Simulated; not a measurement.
Results of LDA (plane waves, PAW) for chalcopyrite AgInS2.

Input:

Input:
```yaml
crystal:
  lattice:
    - [-2.8826197446, 2.8826197446, 5.6593708134]
    - [2.8826197446, -2.8826197446, 5.6593708134]
    - [2.8826197446, 2.8826197446, -5.6593708134]
  atoms:
    - { symbol: Ag, position: [0.0, 0.0, 0.0] }
    - { symbol: Ag, position: [0.75, 0.25, 0.5] }
    - { symbol: S, position: [0.375, 0.3769809172, 0.5019809172] }
    - { symbol: S, position: [0.6230190828, 0.125, 0.9980190828] }
    - { symbol: S, position: [0.875, 0.8730190828, 0.4980190828] }
    - { symbol: S, position: [0.1269809172, 0.625, 0.0019809172] }
    - { symbol: In, position: [0.5, 0.5, 0.0] }
    - { symbol: In, position: [0.25, 0.75, 0.5] }
basis:
  ecutwfc: 520
  ecutrho_ratio: 4
  xc_grid: 2
kpoints:
  mp_grid: { grid: [8, 8, 8] }
hamiltonian:
  xc: lda
  dispersion: none
  pseudopotentials: { kind: paw }
scf:
  occupations: { method: fermi_dirac, width: 0.01 }
output:
  forces: true
  stress: true
  eigenvalues: true
relax:
  f_tol: 0.004
  escape_saddle: false
  max_steps: 80
  cell: { stress_tol: 0.02, fix: [volume] }
```

The run printed, among other lines:

```
Relaxation: its limit of steps is 80 (relax.max_steps)
Crystal: 8 atoms, lattice volume = 188.106 Å³
Basis set: ecut = 520 eV, 4997 PW (Γ), exchange–correlation on 108×108×108 points (8 copies of the dense FFT grid, shifted against one another)
Bands: 53, of which v1, the nominal top of the filled ones, is band 44 counted from 1 (43 counted from 0)
Symmetry: 8 space group operations
Space group: I-42d (ITA 122), of the structure as read, at distance tolerance 5.7e-5 Å
k-points: 59 of 512 (time reversal used)
Functional: x = slater, c = lda
SCF iter   1: F=—  HF=-29312.113628 eV  |F-HF|=—  |Δ(HF+E_count)|=         —  Δρ=8.98e-3  dr2=1.48e-1
SCF iter   2: F=—  HF=-29312.077269 eV  |F-HF|=—  |Δ(HF+E_count)|=   3.64e-2  Δρ=3.55e-3  dr2=1.97e-2
  ...
SCF 1 converged in 7 iterations: F = -29312.070917 eV  dr2 = 6.02e-8
Crystal: 8 atoms, lattice volume = 188.106 Å³
Initial density: handed on by an earlier stage of this run
SCF 2 converged in 4 iterations: F = -29312.071292 eV  dr2 = 6.55e-8
Crystal: 8 atoms, lattice volume = 188.106 Å³
SCF 3 converged in 4 iterations: F = -29312.071299 eV  dr2 = 1.74e-9
Crystal: 8 atoms, lattice volume = 188.106 Å³
SCF iter   4: F=—  HF=-29312.071298 eV  |F-HF|=—  |Δ(HF+E_count)|=  5.09e-11  Δρ=1.97e-7  dr2=2.51e-11
SCF iter   5: F=-29312.071298 eV  HF=-29312.071298 eV  |F-HF|=0.00e0  |Δ(HF+E_count)|=  5.82e-11  Δρ=6.58e-8  dr2=6.63e-12
SCF 4 converged in 5 iterations: F = -29312.071298 eV  dr2 = 6.63e-12
SCF converged after 5 iterations
Free energy (F): -29312.071298 eV
Internal energy: -29312.071298 eV  (E = F + TS)
E sigma→0 (E₀):  -29312.071298 eV
Fermi energy:    7.409549 eV
--- Forces (eV/Å), atoms counted from 1 ---
  atom   1  Ag    -0.00000000     0.00000000    -0.00000000
  atom   2  Ag    -0.00000000     0.00000000    -0.00000000
  atom   3  S      0.00013210     0.00000000     0.00000000
  atom   4  S     -0.00000000    -0.00013210     0.00000000
  atom   5  S     -0.00013210     0.00000000     0.00000000
  atom   6  S     -0.00000000     0.00013210     0.00000000
  atom   7  In    -0.00000000     0.00000000     0.00000000
  atom   8  In    -0.00000000     0.00000000    -0.00000000
--- Stress (GPa, compression-positive) ---
       -1.336570      -0.000000       0.000000
       -0.000000      -1.336570       0.000000
        0.000000       0.000000      -1.340191
  P = ⅓ Tr σ = -1.3378 GPa (-13.378 kbar)
```

The cell is one volume of an energy–volume scan, off the minimum.

The PAW data were made under PBE.

Note: the relaxation could not lower the start's symmetry, so the cell can be a saddle point above a distorted one.
